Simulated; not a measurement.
Consider the formal loss of a carbene: `CC(N)N` → `[CH2]` (triplet) + `NCN`.

Gas-phase electronic energies from the program, PBE0-D4/def2-TZVP geometries. CCSD(T)/CBS is the MP2 limit (def2-TZVPP, def2-QZVPP) plus CCSD(T) − MP2 in def2-TZVPP, frozen cores. This one scheme is used for every species. DFT in def2-TZVPP. Triplets are unrestricted, without spin–orbit coupling. Each species was taken in one conformer, which may not be the lowest.

`CC(N)N`:

```xyz
12

C    -0.525    1.111    0.226
C    -0.180   -0.353   -0.006
N     0.786   -0.906    0.924
N     0.403   -0.496   -1.325
H    -1.268    1.467   -0.495
H    -0.938    1.254    1.227
H     0.373    1.724    0.122
H    -1.100   -0.947    0.124
H     1.641   -0.363    0.877
H     0.436   -0.858    1.873
H     0.600   -1.473   -1.505
H    -0.227   -0.160   -2.042
```

`[CH2]` (triplet):

```xyz
3

C     0.021    0.129   -0.243
H    -0.926   -0.373   -0.122
H     0.905    0.245    0.365
```

`NCN`:

```xyz
9

N     1.031    0.768   -0.379
C    -0.200    0.029   -0.474
N    -0.721   -0.409    0.816
H     0.942    1.480    0.337
H     1.796    0.164   -0.105
H    -0.029   -0.794   -1.183
H    -0.960    0.677   -0.920
H    -1.679   -0.729    0.729
H    -0.179   -1.185    1.179
```

```tsv
level	ΔE (kcal/mol)
revPBE-D4	105.4
HF/def2-TZVPP	71.8
CCSD(T)/def2-TZVPP	105.1
SCS-MP2/def2-QZVPP	110.1
```

(1) What does CCSD(T)/CBS give? (An estimate is asked.)

(2) What do rigid-rotor, harmonic-oscillator terms from PBE0-D4/def2-TZVP frequencies (298.15 K, 1 bar) make of the CCSD(T)/CBS value? (Estimate.)

Largest T1 diagnostic among the species: 0.011.

Answers

(1) The program gave: +107.9 kcal/mol. The listed levels differ from it by -2.5, -36.1, -2.8, 2.2 kcal/mol.

(2) The program gave: ΔZPE = -6.7 kcal/mol, ΔH = +102.9 kcal/mol, ΔS = 169 J/(mol·K), ΔG = +90.8 kcal/mol. Open shells count their whole term as degenerate.

The D4 term adds +2.6 kcal/mol with B3LYP and +1.4 kcal/mol with PBE0; it sums over pairs of atoms, weighted by their polarisabilities, and B3LYP, whose exchange is more repulsive, gets the larger term. Leaving LDA and LC-ωPBE aside and taking each functional with its dispersion term where it has one, the values, not all of them listed here, spread over 8.6 kcal/mol, from r2SCAN0-D4 to ωB97X-V. LDA lies +19.0 kcal/mol from PBE without D4.

B3LYP here is the variant with VWN-RPA as its local correlation; programs differ in this.

CCSD(T)/CBS has its own doubt, a few kJ/mol and more with outer-core shells, so smaller differences from it don't rank the levels.

Wall times of runs on species here (3 to 12 atoms): revPBE-D4/def2-TZVPP single point (3 runs), 0.46 to 3.1 s each; PBE-D4/def2-TZVPP single point (3 runs), 0.5 to 4 s each; r2SCAN0-D4/def2-TZVPP single point (3 runs), 0.81 to 6 s each; wB97X-V/def2-TZVPP single point (3 runs), 0.96 to 11 s each; MP2/def2-QZVPP single point (2 runs), 14 to 32 s each; PBE0-D4/def2-TZVP vibrational analysis (3 runs), 1.9 s to 3.5 min each. They ran on 2 threads of various AMD EPYC, Arm Neoverse and Intel Xeon processors. The hosts were shared with other jobs. The program was a development build.
